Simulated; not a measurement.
The molecule BF, closed-shell singlet (the spin of the measured ground state).

D_e counts from the fitted minimum to each atom's lowest state at the same level, without counterpoise. The singlet is restricted.

Frozen-core correlation. CBS(a, b) extrapolates the correlation energy as X⁻³ and adds the Hartree–Fock energy of set b.

The values were computed with an electronic-structure code.

```
level                                  bond energy D_e (kcal/mol)
-------------------------------------  --------------------------
SVWN5/def2-TZVPP                                              ___
r2SCAN/def2-TZVPP                                          180.59
B97M-V/def2-TZVPP                                          183.92
BHLYP/def2-TZVPP                                              ___
CCSD/aug-cc-pVQZ                                           176.65
CCSD/def2-QZVPP                                            176.17
CCSD/aug-cc-pV5Z                                           177.18
CCSD(T)/aug-cc-pV5Z                                        181.21
CCSD(T)/CBS(aug-cc-pVQZ, aug-cc-pV5Z)                      181.80
```

Q: Complete the blanks.

A: 
- SVWN5/def2-TZVPP, bond energy D_e (kcal/mol): 210.39
- BHLYP/def2-TZVPP, bond energy D_e (kcal/mol): 171.23
